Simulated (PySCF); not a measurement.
Which proton of methyl vinyl ketone is most acidic?

System: `C=CC(C)=O` (C4H6O). Atom numbers as in the mapped SMILES `[CH2:1]=[CH:2][C:3]([CH3:4])=[O:5]`.

Level of theory: ωB97X-D3(BJ)/ma-def2-TZVP single points in PySCF, grid level 2; every species was optimised with PBE0-D3(BJ)/ma-def2-SVP. ωB97X-D3(BJ) is ωB97X-V with D3(BJ) in place of VV10. Thermal corrections: PBE0-D3(BJ)/ma-def2-SVP frequencies, unscaled, ideal gas at 298.15 K and 1 bar, quasi-RRHO entropy.

| site | product | ΔH(acid) / kcal/mol | ΔG(acid) / kcal/mol | gas share | above best in ethanol / kcal/mol |
| --- | --- | --- | --- | --- | --- |
| C4 (carbon α to the carbonyl-type group) | `C=CC([CH2-])=O` | 367.7 | 360.9 | > 99.9 % | 0.00 |
| C2 (alkene carbon) | `C=[C-]C(C)=O` | 383.1 | 375.4 | < 0.1 % | 15.53 |
| C1 (alkene carbon) | `[CH-]=CC(C)=O` | 397.9 | 390.1 | < 0.1 % | 26.16 |

ΔH and ΔG refer to AH → A⁻ + H⁺ in the gas phase. Shares are Boltzmann weights among the listed products; an error of 10 kJ/mol changes a ratio about 56-fold. Sites whose products fell apart, merged with another or lost in a GFN2-xTB screen aren't listed. Values in solvent are IEF-PCM free energies relative to the most favourable product.

Of the listed sites C4 (carbon α to the carbonyl-type group) is favoured in the gas phase, 14.6 kcal/mol ahead of C2 in free energy.

In ethanol the product from C4 is solvated 55.0 kcal/mol more strongly than the parent (electrostatics only).

Measured values (NIST Chemistry WebBook, evaluated or the median of agreeing entries): deprotonation enthalpy (ΔH) 1520 kJ/mol (computed 1538, difference 18); gas-phase acidity (ΔG) 1492 kJ/mol (computed 1510, difference 18). These are compared with the most favourable site that keeps the skeleton.

Caveats: one E/Z form of each vinyl-type anion was tried, and another may lie lower.

Differences come from unrounded values, so a last digit can differ from that of the printed terms.

Cost: the PySCF run behind this (11 atoms in its input) took 7.5 min (wall time) on one thread of AMD EPYC 9R14, with a peak memory of 0.78 GiB. The host was shared with other jobs, which can slow a run.
